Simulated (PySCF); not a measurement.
Trifluoroethylene, C2HF3.
Cartesian coordinates in Å at the PBE0-D3(BJ)/def2-TZVP level; atoms count from 1:
```
atom  x, y, z in Å
F1    -0.3257    0.5416   -1.6551
C2    -0.0229   -0.2743   -0.6462
C3     0.0440    0.1790    0.5919
F4    -0.1687    1.4176    0.9529
F5     0.3394   -0.5862    1.6164
H6     0.1598   -1.3071   -0.9019
```

Computed with PySCF at wB97X-D/pcSseg-2, non-relativistic, on one gas-phase PBE0-D3(BJ)/def2-TZVP geometry that isn't relaxed in the solvent. The solvent is an IEF-PCM continuum (cavity from Bondi-type radii × 1.2). The model holds no explicit solvent molecules, cavitation or dispersion.

Gas phase at wB97X-D/pcSseg-2: HOMO -9.50 eV, LUMO 2.39 eV, dipole 1.28 D.

**Question.** What does the continuum do to the energy, the frontier levels and the dipole at wB97X-D/pcSseg-2 in chloroform?

**Answer.** 
| solvent | ε | E(solvent) − E(gas) (kcal/mol) | polarisation term (kcal/mol) | distortion of the solute (kcal/mol) | HOMO (eV) | LUMO (eV) | dipole (D) |
| --- | --- | --- | --- | --- | --- | --- | --- |
| chloroform | 4.711 | -1.46 | -1.60 | 0.14 | -9.37 | 2.55 | 1.49 |

The polarisation term is half the interaction of the solute with the surface charges that it induces; the rest is the cost of distorting the solute's density. The sum is the electrostatic part of solvation alone.

**Question.** Which radius a makes the point-dipole formula ΔE = −[(ε − 1)/(2ε + 1)]·μ²/a³ give the value in chloroform, with the gas-phase dipole?

**Answer.** μ = 0.502 au and |ΔE| = 0.00233 Eh give a = 1.79 Å; the farthest nucleus lies 1.77 Å from the centroid of the nuclei. The formula assumes a rigid point dipole at the centre of a sphere.

**Question.** Give the dipole vector in the frame of the coordinates (D, pointing from negative to positive charge), gas and chloroform.

**Answer.** Gas (0.25, -1.25, -0.10), solvent (0.29, -1.46, -0.14). Its length changes by +17 % and its direction by 1°.

The pairwise dispersion term of wB97X-D wasn't added to the energies; at a given geometry it leaves orbitals and properties as they are.

Cost: of two timed runs behind this (wB97X-D/pcSseg-2 NMR shielding; inputs of 6 atoms), the shorter took 12 s of wall time and the longer 14 s, on one thread of Intel Xeon 6975P-C. The hosts were shared with other jobs, which can slow a run.
